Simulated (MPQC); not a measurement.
# O3 (ozone), run twice

Aim: the energy of O3 (ozone) at PW91/6-311+G**.

The calculation is run with MPQC 2.3.1.

**1. Starting point**

O3: 3 atoms, total charge 0, spin state singlet. SMILES: `O=[O+][O-]`. The coordinates come from a PBE0-D4/def2-TZVP relaxation.

Bond lengths: O1–O2 1.238 Å, O2–O3 1.238 Å. Angles: O1–O2–O3 118.4°.

**2. Try one**

Contents of run.in:

```
molecule<Molecule>: (
   symmetry = c1
   unit = bohr
   { atoms geometry } = {
      O  [ 1.60381056 -1.01270423 0.77384285 ]
      O  [ -0.43255831 -0.60017702 -0.30122234 ]
      O  [ -1.17125225 1.61288125 -0.47262050 ]
   }
)
basis<GaussianBasisSet>: (
   name = "6-311+G**"
   molecule = $:molecule
   basisdir = "."
   puream = yes
)
mpqc: (
   checkpoint = no
   savestate = no
   restart = no
   do_energy = yes
   do_gradient = no
   optimize = no
   mole<CLKS>: (
      molecule = $:molecule
      basis = $:basis
      total_charge = 0
      memory = 1000000000
      print_evals = yes
      print_npa = yes
      maxiter = 3
      functional<StdDenFunctional>: ( name = "PW91" )
      integrator<RadialAngularIntegrator>: ( grid = medium )
      guess_wavefunction<ExtendedHuckelWfn>: (
         molecule = $:molecule
         total_charge = 0
         multiplicity = 1
         basis<GaussianBasisSet>: (
            name = "STO-3G"
            molecule = $:molecule
         )
      )
   )
)
```

The basis set 6-311+G** is read from a file made from the Basis Set Exchange's data (not shown).

Started as:

```sh
$ mpqc run.in > run.out
```

Standard output:

```text
MPQC: Massively Parallel Quantum Chemistry
                                   Version 2.3.1

  Using IntegralV3 by default for molecular integrals evaluation

  CLSCF::init: total charge = 0

  docc = [ 12 ]
  nbasis = 66

  Molecular formula O3

  The following keywords in "run.in" were ignored:
    mpqc:mole:guess_wavefunction:multiplicity

  MPQC options:
    matrixkit     = <ReplSCMatrixKit>
    restart       = no
    checkpoint    = no
    savestate     = no
    do_energy     = yes
    do_gradient   = no
    optimize      = no
    write_pdb     = no
    print_mole    = yes
    print_timings = yes

  SCF::compute: energy accuracy = 1.0000000e-06

  nuclear repulsion energy =   70.6416483513

  integral intermediate storage = 264581 bytes
  integral cache = 999700043 bytes
  Projecting guess wavefunction into the present basis set
      Using symmetric orthogonalization.
      n(basis):            15
      Maximum orthogonalization residual = 1.77115
      Minimum orthogonalization residual = 0.351142
      docc = [ 12]
      socc = [ 0]

      Projecting the guess density.

        The number of electrons in the guess density = 24
        Using symmetric orthogonalization.
        n(basis):            66
        Maximum orthogonalization residual = 5.73362
        Minimum orthogonalization residual = 0.000629036
        The number of electrons in the projected density = 23.9851

  Beginning iterations.  Basis is 6-311+G**.
  Integrated electron density error = -0.000160120365
  iter     1 energy = -209.0897309136 delta = 7.58628e-02
  Integrated electron density error = -0.000004332526
  iter     2 energy = -223.8608419736 delta = 6.87411e-02
  Integrated electron density error = 0.000003618721
  iter     3 energy = -222.3764307299 delta = 5.31738e-02

  A
        1  -20.06145    2.00000
        2  -18.52002    2.00000
        3  -18.51998    2.00000
        4   -1.65405    2.00000
        5   -1.24213    2.00000
        6   -1.05012    2.00000
        7   -0.99949    2.00000
        8   -0.57372    2.00000
        9   -0.53068    2.00000
       10   -0.22853    2.00000
       11   -0.21871    2.00000
       12   -0.19312    2.00000
       13   -0.18674    0.00000
       14   -0.03025    0.00000
       15    0.00006    0.00000
       16    0.01634    0.00000
[... 42 lines of this table left out ...]
       59    4.95936    0.00000
       60    4.96838    0.00000
       61    5.00468    0.00000
       62    5.57107    0.00000
       63    6.12668    0.00000
       64   48.20960    0.00000
       65   49.58950    0.00000
       66   49.69223    0.00000

  HOMO is    12   A =  -0.193118
  LUMO is    13   A =  -0.186741

  total scf energy = -222.3764307299
ERROR: SC EXCEPTION RAISED:
terminate called after throwing an instance of 'sc::ToleranceExceeded'
```

Run time: 6.3 s. Hardware: 1 thread of Intel Xeon at 2.50GHz (Skylake/Cascade Lake), shared host.

**3. Diagnosis**

No converged result was reached.

The log says `ERROR: SC EXCEPTION RAISED`. The cause is that the iteration cap is too low for convergence. To mend it: raise the SCF iteration cap from 3.

**4. Try two**

Contents of mol.in:

```
% O3
molecule<Molecule>: (
    symmetry = c1
    unit = bohr
    { atoms geometry } = {
        O  [ 1.60381056 -1.01270423 0.77384285 ]
        O  [ -0.43255831 -0.60017702 -0.30122234 ]
        O  [ -1.17125225 1.61288125 -0.47262050 ]
    }
)
basis<GaussianBasisSet>: (
    name = "6-311+G**"
    molecule = $:molecule
    basisdir = "."
    puream = yes
)
mpqc: (
    checkpoint = no
    savestate = no
    restart = no
    do_energy = yes
    do_gradient = no
    optimize = no
    mole<CLKS>: (
        molecule = $:molecule
        basis = $:basis
        total_charge = 0
        memory = 1000000000
        print_evals = yes
        print_npa = yes
        maxiter = 60
        functional<StdDenFunctional>: ( name = "PW91" )
        integrator<RadialAngularIntegrator>: ( grid = medium )
        guess_wavefunction<ExtendedHuckelWfn>: (
            molecule = $:molecule
            total_charge = 0
            multiplicity = 1
            basis<GaussianBasisSet>: (
                name = "STO-3G"
                molecule = $:molecule
            )
        )
    )
)
```

The basis set 6-311+G** is read from a file made from the Basis Set Exchange's data (not shown).

Started as:

```sh
$ mpqc -o mol.out mol.in
```

Standard output:

```text
MPQC: Massively Parallel Quantum Chemistry
                                   Version 2.3.1

  Using IntegralV3 by default for molecular integrals evaluation

  CLSCF::init: total charge = 0

  docc = [ 12 ]
  nbasis = 66

  Molecular formula O3

  The following keywords in "mol.in" were ignored:
    mpqc:mole:guess_wavefunction:multiplicity

  MPQC options:
    matrixkit     = <ReplSCMatrixKit>
    restart       = no
    checkpoint    = no
    savestate     = no
    do_energy     = yes
    do_gradient   = no
    optimize      = no
    write_pdb     = no
    print_mole    = yes
    print_timings = yes

  SCF::compute: energy accuracy = 1.0000000e-06

  nuclear repulsion energy =   70.6416483513

[... 21 lines left out ...]
  iter     1 energy = -209.0897309136 delta = 7.58628e-02
[... 3 lines left out ...]
  iter     3 energy = -222.3764307299 delta = 5.31738e-02
[... 3 lines left out ...]
  iter     5 energy = -224.0380697537 delta = 2.78586e-02
[... 3 lines left out ...]
  iter     7 energy = -225.3439480998 delta = 1.49824e-02
[... 2 lines left out ...]
  Integrated electron density error = -0.000001112060
  iter     9 energy = -225.4070021385 delta = 1.56713e-02
  Integrated electron density error = 0.000001702403
[... 1 line left out ...]
  Integrated electron density error = 0.000001683979
  iter    11 energy = -225.4487544732 delta = 5.36862e-04
  Integrated electron density error = 0.000001695989
[... 1 line left out ...]
  Integrated electron density error = 0.000001694039
  iter    13 energy = -225.4488264238 delta = 2.83682e-05
  Integrated electron density error = 0.000001694634
[... 13 lines left out ...]
Value of the MolecularEnergy: -225.4488264522
[... 33 lines left out ...]
    SCF Parameters:
      maxiter = 60
      density_reset_frequency = 10
      level_shift = 0.000000

    CLSCF Parameters:
      charge = 0
      ndocc = 12
      docc = [ 12 ]

    Functional:
      Standard Density Functional: PW91
      Sum of Functionals:
        +0.0000000000000000 Hartree-Fock Exchange
        +1.0000000000000000
          Object of type PW91XFunctional
        +1.0000000000000000
          Object of type PW91CFunctional
    Integrator:
      RadialAngularIntegrator:
        Pruned medium grid employed
                         CPU  Wall
mpqc:                  25.96 44.32
  NAO:                  0.01  0.01
  calc:                25.93 44.29
[... 5 lines of this table left out ...]
        accum:          0.00  0.00
        init pmax:      0.00  0.00
        integrate:      6.14  7.94
        local data:     0.01  0.01
        setup:          0.00  0.00
        sum:            0.00  0.00
        symm:           0.01  0.01
  input:                0.02  0.02
```

Wall time 46 s (1 thread of Intel Xeon at 2.50GHz (Skylake/Cascade Lake), shared host); peak memory 0.37 GiB.

**5. What came out**

At PW91/6-311+G**:

```
     quantity          value
 total energy  -225.44883 Eh
  HOMO energy       -7.98 eV
  LUMO energy       -6.09 eV
HOMO–LUMO gap        1.90 eV
```
